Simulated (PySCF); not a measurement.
## Vertical ionisation energy: calculation against experiment

Calculations with PySCF, energy level // structure level as listed. The prefix ma- adds diffuse s and p functions on all atoms but H.

```
                                     molecule                                                level  computed / eV  measured / eV  difference
             propyl sulfide, CCCSCCC (C6H14S)    ωB97X-D3(BJ)/ma-def2-TZVP // PBE0-D3(BJ)/def2-SVP           8.40           8.34        0.06
                  anisole, COc1ccccc1 (C7H8O)  ωB97X-D3(BJ)/ma-def2-SVP // PBE0-D3(BJ)/ma-def2-SVP           8.45           8.42        0.03
                    FC(F)(F)c1ccccc1 (C7H5F3)  B3LYP-D3(BJ)/ma-def2-SVP // PBE0-D3(BJ)/ma-def2-SVP           9.85           9.86       -0.01
trisilane, [H][Si]([H])([SiH3])[SiH3] (H8Si3)     B3LYP-D3(BJ)/ma-def2-SVP // BP86-D3(BJ)/def2-SVP           9.90           9.87        0.03
                                   ClCl (Cl2)       M06-2X/ma-def2-TZVP // PBE0-D3(BJ)/ma-def2-SVP          11.77          11.54        0.23
```

Measured values: NIST Chemistry WebBook, evaluated or the median of agreeing entries (photoelectron band maxima).

Problem. What do calculation (ωB97X-D3(BJ)/ma-def2-TZVP // PBE0-D3(BJ)/def2-SVP) and experiment give for ethynylcyclohexane, `C#CC1CCCCC1` (C8H12)?

Solution. Computed 9.82 eV, measured 9.92 eV.

Run times: 6 timed runs behind this (inputs of 2 to 21 atoms) needed 32 s to 14 min of wall time each (median 6.4 min), on one thread of various Arm Neoverse and Intel Xeon processors. The hosts were shared with other jobs.
